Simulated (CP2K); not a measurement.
# PBE0/TZV2P-MOLOPT-PBE0-GTH (core potential) run of NOF (nitrosyl fluoride)

Aim: the energy change on altering one bond length of NOF (nitrosyl fluoride) at PBE0/TZV2P-MOLOPT-PBE0-GTH (core potential), from 2 runs. 

The calculation is run with CP2K 2026.2.

4 further runs of the same task are left out: 4 that didn't finish.

## (1) The system as given

NOF: 3 atoms, total charge 0, spin state singlet. As SMILES, `O=NF`. The coordinates come from a PBE0-D4/def2-TZVP relaxation.

Bond lengths: O1–N2 1.127 Å, N2–F3 1.483 Å. Angles: O1–N2–F3 110.4°.

## (2) A single-point energy at PBE0/TZV2P-MOLOPT-PBE0-GTH (core potential)

The input, molecule.xyz:

```xyz
3

O      0.868350     0.242970     0.504740
N      0.148930    -0.482540     0.029910
F     -1.017290     0.239580    -0.534650
```

The input, gas.inp:

```
&GLOBAL
 PROJECT gas
 RUN_TYPE ENERGY
 PRINT_LEVEL MEDIUM
&END GLOBAL

&FORCE_EVAL
 METHOD QS
 &DFT
  BASIS_SET_FILE_NAME BASIS_MOLOPT_UZH
  BASIS_SET_FILE_NAME BASIS_ADMM_UZH
  POTENTIAL_FILE_NAME POTENTIAL_UZH
  ! Quickstep
  &QS
   METHOD GPW
   EPS_DEFAULT 1.0E-10
  &END QS
  &MGRID
   CUTOFF 400
   REL_CUTOFF 50
   NGRIDS 4
  &END MGRID
  &POISSON
   PERIODIC NONE
   POISSON_SOLVER MULTIPOLE
  &END POISSON
  &SCF
   SCF_GUESS ATOMIC
   EPS_SCF 1.0E-06
   MAX_SCF 100
   ADDED_MOS 5
   &DIAGONALIZATION
    ALGORITHM STANDARD
   &END DIAGONALIZATION
   &MIXING
    METHOD DIRECT_P_MIXING
    ALPHA 0.4
   &END MIXING
  &END SCF
  &XC
   &XC_FUNCTIONAL
    &PBE
     SCALE_X 0.75
     SCALE_C 1.0
    &END PBE
   &END XC_FUNCTIONAL
   ! exact exchange
   &HF
    FRACTION 0.25
    &SCREENING
     EPS_SCHWARZ 1.0E-09
    &END SCREENING
    &MEMORY
     MAX_MEMORY 1050
    &END MEMORY
   &END HF
  &END XC
  &AUXILIARY_DENSITY_MATRIX_METHOD
   ADMM_TYPE ADMMS
   EXCH_CORRECTION_FUNC PBEX
  &END AUXILIARY_DENSITY_MATRIX_METHOD
  ! extra output
  &PRINT
   &MOMENTS
    PERIODIC F
    REFERENCE COM
    MAX_MOMENT 1
   &END MOMENTS
   &MO ON
    ENERGIES T
    OCCUPATION_NUMBERS T
    NDIGITS 6
    &EACH
     QS_SCF 0
    &END EACH
    ADD_LAST NUMERIC
   &END MO
   &HIRSHFELD OFF
   &END HIRSHFELD
  &END PRINT
 &END DFT
 &SUBSYS
  ! vacuum box
  &CELL
   ABC 8.9 7.7 8
   PERIODIC NONE
  &END CELL
  &TOPOLOGY
   COORD_FILE_NAME molecule.xyz
   COORD_FILE_FORMAT XYZ
   &CENTER_COORDINATES
   &END CENTER_COORDINATES
  &END TOPOLOGY
  &KIND O
   BASIS_SET ORB TZV2P-MOLOPT-PBE0-GTH-q6
   BASIS_SET AUX_FIT admm-tzp-q6
   POTENTIAL GTH-PBE0-q6
  &END KIND
  &KIND N
   BASIS_SET ORB TZV2P-MOLOPT-PBE0-GTH-q5
   BASIS_SET AUX_FIT admm-tzp-q5
   POTENTIAL GTH-PBE0-q5
  &END KIND
  &KIND F
   BASIS_SET ORB TZV2P-MOLOPT-PBE0-GTH-q7
   BASIS_SET AUX_FIT admm-tzp-q7
   POTENTIAL GTH-PBE0-q7
  &END KIND
 &END SUBSYS
&END FORCE_EVAL
```

Command:

```sh
OMP_NUM_THREADS=1 cp2k.psmp gas.inp > gas.out
```

Standard output (excerpt; [...] marks lines left out):

```text
CP2K| version string:                                       CP2K version 2026.2
[...]
 GLOBAL| Method name                                                        CP2K
[...]
 GLOBAL| Run type                                                         ENERGY
[...]
 DFT| Spin restricted Kohn-Sham (RKS) calculation                            RKS
 DFT| Multiplicity                                                             1
[...]
 DFT| Charge                                                                   0
[...]
 FUNCTIONAL| PBE:
 QS| Method:                                                                 GPW
[...]
 QS| Density cutoff [a.u.]:                                                200.0
[...]
 QS| Relative density cutoff [a.u.]:                                        25.0
[...]
                             - Atoms:                                          3
[...]
                             - Spherical basis functions:                     87
[...]
 Number of electrons:                                                         18
[...]
     1 P_Mix/Diag. 0.40E+00    1.7     1.28304051       -48.3754821520 -4.84E+01
[...]
    17 DIIS/Diag.  0.12E-05    1.0     0.00000068       -50.0253975441 -1.02E-12
  *** SCF run converged in    17 steps ***
[...]
  Overlap energy of the core charge distribution:               0.00000021452577
  Self energy of the core charge distribution:               -131.58593227520620
  Core Hamiltonian energy:                                     36.76176615574263
  Hartree energy:                                              55.23202288230171
  Exchange-correlation energy:                                 -8.01916409599957
  Hartree-Fock Exchange energy:                                -2.41409042544755
  Total energy:                                               -50.02539754408319
[...]
                     Mulliken Population Analysis
 #  Atom  Element  Kind  Atomic population                           Net charge
       1     O        1          5.969832                              0.030168
       2     N        2          4.759172                              0.240828
       3     F        3          7.270996                             -0.270996
 # Total charge                             18.000000                  0.000000
[...]
  Dipole moment [Debye]
    X=  0.1242376E+01 Y= -0.4081592E+00 Z=  0.6431911E+00  Total=      1.4573217
 ENERGY| Total FORCE_EVAL ( QS ) energy [hartree]            -50.025397544083191
[...]
```

Run time: 19 s. Hardware: 1 thread of Arm Neoverse V2, shared host; peak memory 0.57 GiB.

## (3) The distorted shape, same level

The input, run.inp:

```
&FORCE_EVAL
 METHOD QS
 &DFT
  BASIS_SET_FILE_NAME BASIS_MOLOPT_UZH
  BASIS_SET_FILE_NAME BASIS_ADMM_UZH
  POTENTIAL_FILE_NAME POTENTIAL_UZH
  &QS
   METHOD GPW
   EPS_DEFAULT 1.0E-10
  &END QS
  &MGRID
   CUTOFF 400
   REL_CUTOFF 50
   NGRIDS 4
  &END MGRID
  &POISSON
   PERIODIC NONE
   POISSON_SOLVER MULTIPOLE
  &END POISSON
  &SCF
   SCF_GUESS ATOMIC
   EPS_SCF 1.0E-06
   MAX_SCF 40
   &OT
    MINIMIZER CG
    PRECONDITIONER FULL_SINGLE_INVERSE
   &END OT
   &OUTER_SCF
    EPS_SCF 1.0E-06
    MAX_SCF 10
   &END OUTER_SCF
  &END SCF
  &XC
   &XC_FUNCTIONAL
    &PBE
     SCALE_X 0.75
     SCALE_C 1.0
    &END PBE
   &END XC_FUNCTIONAL
   &HF
    FRACTION 0.25
    &SCREENING
     EPS_SCHWARZ 1.0E-09
    &END SCREENING
    &MEMORY
     MAX_MEMORY 1050
    &END MEMORY
   &END HF
  &END XC
  &AUXILIARY_DENSITY_MATRIX_METHOD
   ADMM_TYPE ADMMS
   EXCH_CORRECTION_FUNC PBEX
  &END AUXILIARY_DENSITY_MATRIX_METHOD
  &PRINT
   &MOMENTS
    PERIODIC F
    REFERENCE COM
    MAX_MOMENT 1
   &END MOMENTS
   &MO_CUBES
    NLUMO 3
    NHOMO -1
    WRITE_CUBE F
   &END MO_CUBES
   &HIRSHFELD OFF
   &END HIRSHFELD
  &END PRINT
 &END DFT
 &SUBSYS
  &CELL
   ABC 9.8 8.3 8.5
   PERIODIC NONE
  &END CELL
  &COORD
   O      6.309314     4.225598     4.995522
   N      5.589894     3.500089     4.520692
   F      3.490687     4.799912     3.504479
  &END COORD
  &KIND O
   BASIS_SET ORB TZV2P-MOLOPT-PBE0-GTH-q6
   BASIS_SET AUX_FIT admm-tzp-q6
   POTENTIAL GTH-PBE0-q6
  &END KIND
  &KIND N
   BASIS_SET ORB TZV2P-MOLOPT-PBE0-GTH-q5
   BASIS_SET AUX_FIT admm-tzp-q5
   POTENTIAL GTH-PBE0-q5
  &END KIND
  &KIND F
   BASIS_SET ORB TZV2P-MOLOPT-PBE0-GTH-q7
   BASIS_SET AUX_FIT admm-tzp-q7
   POTENTIAL GTH-PBE0-q7
  &END KIND
 &END SUBSYS
&END FORCE_EVAL

&GLOBAL
 PROJECT run
 RUN_TYPE ENERGY
 PRINT_LEVEL MEDIUM
&END GLOBAL
```

Command:

```sh
OMP_NUM_THREADS=1 cp2k.psmp run.inp > run.out
```

Standard output (excerpt; [...] marks lines left out):

```text
CP2K| version string:                                       CP2K version 2026.2
[...]
 GLOBAL| Method name                                                        CP2K
[...]
 GLOBAL| Run type                                                         ENERGY
[...]
 DFT| Spin restricted Kohn-Sham (RKS) calculation                            RKS
 DFT| Multiplicity                                                             1
[...]
 DFT| Charge                                                                   0
[...]
 FUNCTIONAL| PBE:
 QS| Method:                                                                 GPW
[...]
 QS| Density cutoff [a.u.]:                                                200.0
[...]
 QS| Relative density cutoff [a.u.]:                                        25.0
[...]
                             - Atoms:                                          3
[...]
                             - Spherical basis functions:                     87
[...]
 Number of electrons:                                                         18
[...]
     1 OT CG       0.80E-01    1.9     0.17146521       -48.5619537641 -4.86E+01
[...]
    18 OT CG       0.52E-01    1.1     0.00000042       -49.9308254930 -2.11E-11
  *** SCF run converged in    18 steps ***
[...]
  Overlap energy of the core charge distribution:               0.00000021452991
  Self energy of the core charge distribution:               -131.58593227520620
  Core Hamiltonian energy:                                     36.27388467241177
  Hartree energy:                                              55.62851869314721
  Exchange-correlation energy:                                 -7.88953051105853
  Hartree-Fock Exchange energy:                                -2.35776628682610
  Total energy:                                               -49.93082549300196
[...]
                     Mulliken Population Analysis
 #  Atom  Element  Kind  Atomic population                           Net charge
       1     O        1          5.759428                              0.240572
       2     N        2          4.727197                              0.272803
       3     F        3          7.513375                             -0.513375
 # Total charge                             18.000000                 -0.000000
[...]
 HOMO - LUMO gap [eV] :    2.365562
 ENERGY| Total FORCE_EVAL ( QS ) energy [hartree]            -49.930825493001961
[...]
```

It took 1.9 min on 1 thread of Arm Neoverse V2, shared host; peak memory 0.68 GiB.

## (4) Results

At PBE0/TZV2P-MOLOPT-PBE0-GTH (core potential):

| quantity | value |
| --- | --- |
| first shape: total energy | -50.02540 Eh |
| first shape: dipole moment | 1.46 D |
| first shape: HOMO energy | -9.76 eV |
| first shape: LUMO energy | -3.32 eV |
| first shape: HOMO–LUMO gap | 6.44 eV |
| distorted shape: total energy | -49.93083 Eh |
| distorted shape: dipole moment | 6.91 D |
| distorted shape: HOMO energy | -8.13 eV |
| distorted shape: LUMO energy | -5.76 eV |
| distorted shape: HOMO–LUMO gap | 2.37 eV |
| energy change with the N2–F3 bond stretched from 1.483 to 2.670 Å | 2.573 eV |

One bond (distorted shape) is far stretched, which a spin-restricted single reference describes badly; a broken-symmetry solution may lie lower. With the N2–F3 bond stretched from 1.483 to 2.670 Å the energy rises by 2.57 eV (248 kJ/mol). A restricted reference can't describe the breaking bond well at this length.
